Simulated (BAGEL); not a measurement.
# C5H12S (butyl methyl sulfide) at PBE0/6-31G(d) (density fitting with cc-pvqz-jkfit, spherical functions)

Aim: the energy change on altering one bond length of C5H12S (butyl methyl sulfide) at PBE0/6-31G* (density fitting with cc-pvqz-jkfit, spherical functions), from 2 runs. 

Program for the calculation: BAGEL 1.2.2.

1 further run of the same task is left out (set aside as unsound or not needed). Runs told in other sessions of the task aren't counted.

### 1 The system as given

C5H12S has 18 atoms, charge 0, and is taken as a singlet. As SMILES, `CCCCSC`. Geometry: relaxed at PBE0-D4/def2-TZVP. This is one conformer, not always the lowest.

Some bond lengths: C1–C2 1.518 Å, C2–C3 1.519 Å, C3–C4 1.520 Å, C4–S5 1.807 Å, S5–C6 1.796 Å, C1–H7 1.094 Å, C1–H8 1.094 Å, C1–H9 1.092 Å, C2–H10 1.094 Å, C2–H11 1.097 Å, C3–H12 1.097 Å, C3–H13 1.096 Å, C4–H14 1.094 Å, C4–H15 1.094 Å, C6–H16 1.090 Å, C6–H17 1.091 Å. Some angles: C1–C2–C3 112.7°, C2–C3–C4 114.1°, C3–C4–S5 115.7°, C4–S5–C6 100.4°, C1–C2–H10 110.1°, C1–C2–H11 109.7°, C3–C2–H10 109.0°, C3–C2–H11 109.0°, C2–C1–H7 111.1°, C2–C1–H8 111.4°.

### 2 The energy at PBE0/6-31G(d) (density fitting with cc-pvqz-jkfit, spherical functions)

Contents of dft.json:

```json
{ "bagel": [

{
  "title": "molecule",
  "basis": "6-31gs.json",
  "df_basis": "cc-pvqz-jkfit",
  "angstrom": true,
  "geometry": [
    { "atom": "C", "xyz": [       1.055610,      -0.480550,       2.329440 ] },
    { "atom": "C", "xyz": [       1.168940,      -0.245100,       0.833860 ] },
    { "atom": "C", "xyz": [      -0.016890,      -0.796250,       0.061620 ] },
    { "atom": "C", "xyz": [       0.050040,      -0.549800,      -1.436940 ] },
    { "atom": "S", "xyz": [      -0.003860,       1.182010,      -1.948900 ] },
    { "atom": "C", "xyz": [      -1.707260,       1.585930,      -1.546440 ] },
    { "atom": "H", "xyz": [       0.163220,       0.003200,       2.737010 ] },
    { "atom": "H", "xyz": [       0.985000,      -1.547380,       2.560830 ] },
    { "atom": "H", "xyz": [       1.920660,      -0.081950,       2.864070 ] },
    { "atom": "H", "xyz": [       1.260600,       0.825700,       0.628330 ] },
    { "atom": "H", "xyz": [       2.088100,      -0.707590,       0.454690 ] },
    { "atom": "H", "xyz": [      -0.086610,      -1.879390,       0.223800 ] },
    { "atom": "H", "xyz": [      -0.945540,      -0.375800,       0.464140 ] },
    { "atom": "H", "xyz": [       0.995160,      -0.925740,      -1.840160 ] },
    { "atom": "H", "xyz": [      -0.752230,      -1.082490,      -1.955840 ] },
    { "atom": "H", "xyz": [      -1.879100,       2.606020,      -1.891400 ] },
    { "atom": "H", "xyz": [      -1.895560,       1.548880,      -0.472570 ] },
    { "atom": "H", "xyz": [      -2.400270,       0.920270,      -2.065500 ] }
  ]
},

{ "title": "ks", "xc_func": "pbe0" },

{ "title": "print", "file": "orbitals.molden", "orbitals": true }

]}
```

The basis set 6-31G* is read from a file made from the Basis Set Exchange's data (not shown).

Started as:

```
$ BAGEL_NUM_THREADS=1 BAGEL dft.json > dft.out
```

Log:

```text
* using 1 threads per process

  ===============================================================
  ===============================================================

  *** Geometry ***

  { "atom" : "C", "xyz" : [      1.994814,     -0.908108,      4.402004 ] },
  { "atom" : "C", "xyz" : [      2.208976,     -0.463172,      1.575767 ] },
  { "atom" : "C", "xyz" : [     -0.031917,     -1.504694,      0.116445 ] },
  { "atom" : "C", "xyz" : [      0.094562,     -1.038971,     -2.715423 ] },
  { "atom" : "S", "xyz" : [     -0.007294,      2.233675,     -3.682887 ] },
  { "atom" : "C", "xyz" : [     -3.226254,      2.996973,     -2.922348 ] },
[... 10 lines of this table left out ...]
  { "atom" : "H", "xyz" : [     -3.582089,      2.926959,     -0.893028 ] },
  { "atom" : "H", "xyz" : [     -4.535853,      1.739058,     -3.903229 ] },

  Number of auxiliary basis functions:     1290

  Since a DF basis is specified, we compute 2- and 3-index integrals:
    o Being stored without compression. Storage requirement is 0.129 GB

  Number of basis functions:      112
  Number of electrons      :       58

    * METHOD: MOLECULE                             2.56

  *** Kohn-Sham DFT ***

    * Removing 38536 points whose weight is below 1.00e-10
    * Grid points: 229772

  === Nuclear Repulsion ===
   306.8756899289

       - DIIS with orbital gradients will be used.

  === KS iteration (pbe0 / 6-31gs.json) ===
      0       -505.78629343          0.13058524           1.32
      1       -245.78425432          0.19957422           1.30
      2       -426.99395444          0.14353425           1.31
      3       -500.07506670          0.21035274           1.31
      4       -587.05210663          0.06506393           1.31
      5       -561.85667866          0.10205374           1.31
[... 18 lines of this table left out ...]
     24       -595.54283106          0.00000001           1.31
     25       -595.54283106          0.00000000           1.31
    * SCF iteration converged.

    * Permanent dipole moment:
           (    0.456299,     0.382060,    -0.305661) a.u.

    * METHOD: KS                                  36.20

    * METHOD: PRINT                                0.02

  ===============================================================
```

Wall time 39 s (1 thread of Arm Neoverse V2, shared host); peak memory 1.2 GiB.

### 3 The distorted shape

Contents of input.json:

```json
{ "bagel": [

{
  "title": "molecule",
  "basis": "6-31gs.json",
  "df_basis": "cc-pvqz-jkfit",
  "angstrom": true,
  "geometry": [
    { "atom": "C", "xyz": [    1.139271,    0.819170,    2.134831 ] },
    { "atom": "C", "xyz": [    1.252601,    1.054620,    0.639251 ] },
    { "atom": "C", "xyz": [    0.066771,    0.503470,   -0.132989 ] },
    { "atom": "C", "xyz": [    0.133701,    0.749920,   -1.631549 ] },
    { "atom": "S", "xyz": [    0.079801,    2.481730,   -2.143509 ] },
    { "atom": "C", "xyz": [   -1.623599,    2.885650,   -1.741049 ] },
    { "atom": "H", "xyz": [    0.246881,    1.302920,    2.542401 ] },
    { "atom": "H", "xyz": [    1.068661,   -0.247660,    2.366221 ] },
    { "atom": "H", "xyz": [    2.004321,    1.217770,    2.669461 ] },
    { "atom": "H", "xyz": [    1.344261,    2.125420,    0.433721 ] },
    { "atom": "H", "xyz": [    2.171761,    0.592130,    0.260081 ] },
    { "atom": "H", "xyz": [   -0.086610,   -1.879390,    0.223800 ] },
    { "atom": "H", "xyz": [   -0.861879,    0.923920,    0.269531 ] },
    { "atom": "H", "xyz": [    1.078821,    0.373980,   -2.034769 ] },
    { "atom": "H", "xyz": [   -0.668569,    0.217230,   -2.150449 ] },
    { "atom": "H", "xyz": [   -1.795439,    3.905740,   -2.086009 ] },
    { "atom": "H", "xyz": [   -1.811899,    2.848600,   -0.667179 ] },
    { "atom": "H", "xyz": [   -2.316609,    2.219990,   -2.260109 ] }
  ]
},
{ "title": "ks", "xc_func": "pbe0" },
{ "title": "print", "file": "orbitals.molden", "orbitals": true }

]}
```

The basis set 6-31G* is read from a file made from the Basis Set Exchange's data (not shown).

Started as:

```
$ BAGEL_NUM_THREADS=1 BAGEL input.json > input.out
```

Log:

```text
* using 1 threads per process

  ===============================================================
  ===============================================================

  *** Geometry ***

  { "atom" : "C", "xyz" : [      2.152910,      1.548007,      4.034246 ] },
  { "atom" : "C", "xyz" : [      2.367073,      1.992943,      1.208009 ] },
  { "atom" : "C", "xyz" : [      0.126179,      0.951420,     -0.251313 ] },
  { "atom" : "C", "xyz" : [      0.252658,      1.417143,     -3.083181 ] },
  { "atom" : "S", "xyz" : [      0.150802,      4.689790,     -4.050645 ] },
  { "atom" : "C", "xyz" : [     -3.068157,      5.453088,     -3.290106 ] },
[... 10 lines of this table left out ...]
  { "atom" : "H", "xyz" : [     -3.423993,      5.383074,     -1.260786 ] },
  { "atom" : "H", "xyz" : [     -4.377757,      4.195173,     -4.270987 ] },

  Number of auxiliary basis functions:     1290

  Since a DF basis is specified, we compute 2- and 3-index integrals:
    o Being stored without compression. Storage requirement is 0.129 GB

  Number of basis functions:      112
  Number of electrons      :       58

    * METHOD: MOLECULE                             2.51

  *** Kohn-Sham DFT ***

    * Removing 37218 points whose weight is below 1.00e-10
    * Grid points: 231090

  === Nuclear Repulsion ===
   302.8486499083

       - DIIS with orbital gradients will be used.

  === KS iteration (pbe0 / 6-31gs.json) ===
      0       -507.48764866          0.12276146           1.32
      1       -254.52880890          0.18350677           1.30
      2       -427.89293849          0.14290213           1.30
      3       -513.54542295          0.19913904           1.31
      4       -590.53984552          0.05437917           1.33
      5       -566.28676336          0.09113537           1.32
[... 17 lines of this table left out ...]
     23       -595.37176447          0.00000001           1.31
     24       -595.37176447          0.00000001           1.31
    * SCF iteration converged.

    * Permanent dipole moment:
           (    0.350325,    -0.583159,    -0.062510) a.u.

    * METHOD: KS                                  35.01

    * METHOD: PRINT                                0.02

  ===============================================================
```

Run time: 38 s. Hardware: 1 thread of Arm Neoverse V2, shared host; peak memory 1.2 GiB.

### 4 Outcome

At PBE0/6-31G* (density fitting with cc-pvqz-jkfit, spherical functions):

| quantity | value |
| --- | --- |
| first shape: total energy | -595.54283 Eh |
| first shape: dipole moment | 1.70 D |
| first shape: HOMO energy | -6.10 eV |
| first shape: LUMO energy | 1.67 eV |
| first shape: HOMO–LUMO gap | 7.77 eV |
| distorted shape: total energy | -595.37176 Eh |
| distorted shape: dipole moment | 1.74 D |
| distorted shape: HOMO energy | -6.40 eV |
| distorted shape: LUMO energy | -2.51 eV |
| distorted shape: HOMO–LUMO gap | 3.89 eV |
| energy change with the C3–H12 bond stretched from 1.097 to 2.414 Å | 4.655 eV |

One bond (distorted shape) is far stretched, which a spin-restricted single reference describes badly; a broken-symmetry solution may lie lower. With the C3–H12 bond stretched from 1.097 to 2.414 Å the energy rises by 4.65 eV (449 kJ/mol). The first shape isn't relaxed at this level, so the change isn't measured from a minimum. A restricted reference can't describe the breaking bond well at this length.
